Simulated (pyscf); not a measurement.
Hydrogen abstraction: hydrogen fluoride (HF) + F atom (F•) → F atom (F•) + hydrogen fluoride (HF)

Gas phase, doublet surface, charge 0. Bonds broken: F1–H2. Bonds formed: H2–F3. Optimised with ωB97X-D3(BJ)/def2-SVP in PySCF. MP2 and CC: frozen core, UHF for open shells. ΔMP2 is the change of the MP2 total energy from the triple- to the quadruple-zeta basis.

Transition state (Å):

```xyz
3

F      0.0817     0.1166     1.1431
H     -0.7871    -0.3701     0.6654
F     -0.8269    -1.0915    -0.1700
```

One imaginary mode, 1656i cm⁻¹; descent along it reached the two sides named.

| bond | change | reactant side (Å) | saddle | product side |
|---|---|---|---|---|
| F1–H2 | breaks | 0.926 | 1.104 | 2.153 |
| H2–F3 | forms | 2.153 | 1.104 | 0.926 |

Electronic energies relative to the separated reactants (kcal/mol):

```
level                             barrier  reaction energy  reverse barrier
--------------------------------  -------  ---------------  ---------------
ωB97X-D3(BJ)/def2-TZVP                9.5              0.0              9.5
PBE/def2-TZVP                        -8.1              0.0             -8.1
r²SCAN/def2-TZVP                     -0.4              0.0             -0.4
B3LYP-D3(BJ)/def2-TZVP                3.9              0.0              3.9
PBE0-D3(BJ)/def2-TZVP                 6.2              0.0              6.2
M06-2X/def2-TZVP                     14.0              0.0             14.0
ωB97M-D3(BJ)/def2-TZVP               10.3              0.0             10.3
HF/def2-TZVP                         44.2              0.0             44.2
MP2/def2-QZVPP                       22.8              0.0             22.8
CCSD/def2-TZVPP                      21.3              0.0             21.3
CCSD(T)/def2-TZVPP                   18.0              0.0             18.0
CCSD(T)/def2-TZVPP + ΔMP2(QZVPP)     18.1              0.0             18.1
```

With CCSD(T)/def2-TZVPP + ΔMP2(QZVPP) energies and thermal terms (ideal gas, 1 atm, RRHO with modes under 100 cm⁻¹ raised to 100, one conformer, R ln 2 for chiral ones without a mode under 150 cm⁻¹), in kcal/mol:

| T (K) | ΔH‡ | ΔG‡ | ΔH | ΔG |
|---|---|---|---|---|
| 298 | 14.4 | 21.2 | 0.0 | 0.0 |
| 600 | 13.8 | 28.3 | 0.0 | 0.0 |
| 900 | 13.4 | 35.6 | 0.0 | 0.0 |
| 1200 | 13.0 | 43.1 | 0.0 | 0.0 |

At PBE and r²SCAN this geometry lies under the separated reactants and, as the reaction is symmetric, equally under the products. These values are single points on another level's saddle, not barriers, and don't show whether PBE or r²SCAN has a saddle of its own here. The angle at the transferred H is 130°. ΔG‡ takes the symmetry number of the saddle as 2. The CCSD(T) − MP2 part came from the unnamed code, without density fitting, on the same reference. Left out: orbital degeneracy and the spin-orbit lowering of F.
